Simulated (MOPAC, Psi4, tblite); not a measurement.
Two rigid molecules brought together: CH4 ··· C2H6 (SMILES C and CC). Monomers: optimised at B3LYP-D3(BJ) (def2-TZVP), held rigid. Orientation: a random orientation, not optimised. The monomers approach along the line of their centres of mass (distance R); nothing else relaxes.

Geometry at R = 4.50 Å (first 5 atoms: monomer A):
```
13

C      0.0000     0.0000     0.0000
H     -0.6017     0.8909    -0.1750
H     -0.4722    -0.8568    -0.4787
H      0.0787    -0.1803     1.0712
H      0.9952     0.1463    -0.4176
C     -2.1533    -3.3532     1.0628
C     -3.1597    -3.8302     0.0193
H     -1.3714    -4.0968     1.2293
H     -2.6370    -3.1631     2.0229
H     -1.6662    -2.4273     0.7503
H     -2.6760    -4.0203    -0.9409
H     -3.6468    -4.7561     0.3318
H     -3.9415    -3.0866    -0.1473
```

Levels: AM1, restricted, heats of formation (MOPAC); PM6, restricted, heats of formation (MOPAC); GFN2-xTB (tblite); SAPT0/jun-cc-pVDZ, frozen core (Psi4).

Interaction energies in kcal/mol; the last columns give the difference from SAPT0:

```tsv
R / Å	AM1	PM6	GFN2-xTB	SAPT0/jun-cc-pVDZ	AM1 − SAPT0/jun-cc-pVDZ	PM6 − SAPT0/jun-cc-pVDZ	GFN2-xTB − SAPT0/jun-cc-pVDZ
3.90	0.96	0.19	2.15	2.42	-1.46	-2.23	-0.26
4.07	0.10	-0.06	0.85	1.19	-1.09	-1.25	-0.35
4.28	-0.21	-0.13	0.07	0.40	-0.61	-0.53	-0.33
4.50	-0.23	-0.13	-0.24	0.02	-0.25	-0.15	-0.26
4.69	-0.17	-0.11	-0.31	-0.11	-0.06	0.00	-0.20
4.91	-0.09	-0.09	-0.30	-0.15	0.06	0.07	-0.15
5.18	-0.03	-0.05	-0.25	-0.15	0.12	0.10	-0.10
5.51	0.00	-0.03	-0.18	-0.11	0.11	0.09	-0.07
6.00	0.00	-0.01	-0.11	-0.07	0.07	0.06	-0.04
6.68	0.00	0.00	-0.05	-0.03	0.03	0.03	-0.02
7.73	0.00	0.00	-0.02	-0.01	0.01	0.01	-0.01
9.02	0.00	0.00	-0.01	0.00	0.00	0.00	0.00
```

AM1 is furthest from SAPT0/jun-cc-pVDZ at 3.90 (-1.46 kcal/mol, below); its mean absolute difference over the points is 0.32 kcal/mol.

PM6 is furthest from SAPT0/jun-cc-pVDZ at 3.90 (-2.23 kcal/mol, below); its mean absolute difference over the points is 0.38 kcal/mol.

GFN2-xTB is furthest from SAPT0/jun-cc-pVDZ at 4.07 (-0.35 kcal/mol, below); its mean absolute difference over the points is 0.15 kcal/mol.
